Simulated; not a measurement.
Ideal-gas functions of `[O-][SiH3]` at 800 K and 1 bar, from a frequency run at PBE0-D4/def2-TZVPD.

Molar mass 47.11 g/mol, point group C3v (symmetry number 3), electronic degeneracy 1, moments of inertia 5.631, 32.258, 32.259 u Å². Harmonic wavenumbers (cm⁻¹, unscaled): 716, 716, 947, 947, 983, 1101, 1925, 1925, 2004.

Use S(trans) = R[1.5 ln M + 2.5 ln T − 1.1517]; rotational temperatures θ = 24.2544 K / I; S(rot) = R[ln(√π/σ · √(T³/θAθBθC)) + 1.5]; for each mode x = 1.438777 ν̃/T, S = R[x/(eˣ − 1) − ln(1 − e⁻ˣ)] and H = RT x/(eˣ − 1); 1 cm⁻¹ = 0.0119627 kJ/mol; R = 8.31446 J/(mol·K).

By hand: the entropy, in J/(mol·K).

Translation 177.4. Rotation: θ = 4.3073, 0.7519, 0.7519 K, giving 87.8. Vibration, mode by mode: 6.76, 6.76, 4.82, 4.82, 4.58, 3.87, 1.20, 1.20, 1.07, in all 35.1. Electronic 0.0. Sum 300.3 J/(mol·K).

By hand: H − E and G − E in kJ/mol, counted from the electronic energy.

Zero-point energy ½ × 11264 × 0.0119627 = 67.4; thermal vibration 18.3; translation, rotation and pV give 4 RT = 26.6. H − E = 112.3 kJ/mol, and G − E = 112.3 − 800 × 300.3/1000 = -127.9 kJ/mol.

Vibration gives 12 % of the entropy.

Wall-clock times of runs on this molecule (5 atoms): PBE0-D4/def2-TZVPD relaxation, 12 s; PBE0-D4/def2-TZVPD vibrational analysis, 36 s. They ran on 2 threads (processor not recorded). The program was a development build.
